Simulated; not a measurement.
Relative stability

Two relaxed structures of C$_{2}$H$_{3}$OS (charge +1), closed shell (PBE0-D4/def2-TZVP; forces vanish, vibrations not checked).

A:

```csv
atom,x (Å),y (Å),z (Å)
C1,-0.5448,0.7579,1.1947
C2,-0.2494,0.2946,0.1363
O3,0.1053,-0.1741,-1.0513
S4,-0.0231,-1.7928,-1.2073
H5,-0.8143,1.1896,2.1336
H6,0.1612,-1.8123,-2.5529
H7,1.2633,-2.1639,-0.9433
```

B:

```
atom    x (Å)    y (Å)    z (Å)
  C1  -0.5256   1.3666   0.2971
  C2   0.1315   0.3783   0.2168
  O3   0.8745  -0.7253   0.0805
  S4   0.3821  -2.0376  -1.0489
  H5   1.2514  -1.0643   0.9183
  H6  -1.1047   2.2611   0.3867
  H7   1.3779  -1.7067  -1.8985
```

Computed with an electronic-structure code (basis: def2-TZVPP); correlated methods freeze the cores. B3LYP uses VWN-RPA correlation.

(1) Which structure is lower at CCSD(T), and by how much? (Judge from chemistry; the value comes from the calculation.)

T1 diagnostic: at most 0.015.

Answers

(1) Computed: A, by 43.4 kJ/mol (electronic energy, against the other). By their contacts, A is C₂H₃OS ([CH][C][O][SH2]), total charge +1 and B is C₂H₃OS ([CH][C][OH][SH]), total charge +1.

All methods give the same order:

| method | E(B) − E(A) (kJ/mol) |
| --- | --- |
| PBE-D4 | 58.9 |
| r2SCAN-D4 | 63.6 |
| PBE0-D4 | 55.2 |
| B3LYP-D4 | 47.7 |
| wB97M-V | 41.5 |
| HF | 38.3 |
| MP2 | 50.6 |
| CCSD | 40.3 |
| CCSD(T) | 43.4 |

Labels in which every atom is bracketed show which atoms are joined, not bond orders.

For scale, one of the runs: CCSD(T)/def2-TZVPP, 177 basis functions, launched by `dft run in.yaml --threads 2 --pin off --events-out ev --progress --plain --max-ram 4352MiB`. Time: 34 s of wall clock on 2 CPU threads of a Oxide Virtual Turin-like; the host was shared. Peak host memory: 1.6 GiB.
